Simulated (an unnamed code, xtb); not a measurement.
Pulling on the C1–H2 bond in CH2 (SMILES [CH2]) (multiplicity 3 held, fragments rigid). Energies count from the point at 1.078 Å.
Geometry at that point (charge 0, multiplicity 3):
```xyz
3

C     -0.0004     0.1031     0.0000
H     -0.9952    -0.3128     0.0000
H      0.9974    -0.3058     0.0000
```

U- levels take the lowest unrestricted solution at each point, which mixes spins at long bonds. Active spaces are followed from a long bond inwards. Levels need not reach the same state.

Correlated levels freeze the cores.

Run with the unnamed code; xtb for the GFN methods. Each number belongs to the level named beside it. The GFN methods have no spin term and hold the electronic entropy of 300 K.

Energies in eV.

```csv
R (Å),GFN2-xTB,U-r2SCAN/cc-pVTZ,U-B3LYP/cc-pVTZ,"SC-NEVPT2 on CASSCF(4,4)/cc-pVTZ","FIC-MRCISD+Q on CASSCF(4,4)/cc-pVTZ"
0.863,1.14,1.31,1.30,1.35,1.31
0.970,0.18,0.26,0.25,0.27,0.26
1.078,0.00,0.00,0.00,0.00,0.00
1.186,0.21,0.17,0.17,0.16,0.18
1.294,0.59,0.57,0.57,0.56,0.58
1.456,1.29,1.36,1.35,1.33,1.36
1.617,2.00,2.18,2.16,2.13,2.16
1.887,3.00,3.42,3.34,3.27,3.31
2.156,3.71,4.19,4.09,4.06,4.11
2.480,4.19,4.62,4.46,4.52,4.52
2.911,4.39,4.85,4.61,4.54,4.56
3.450,4.45,4.93,4.66,4.54,4.56
```

Doubts at one or more of the structures used: a spin-contaminated determinant (U-r2SCAN/cc-pVTZ).
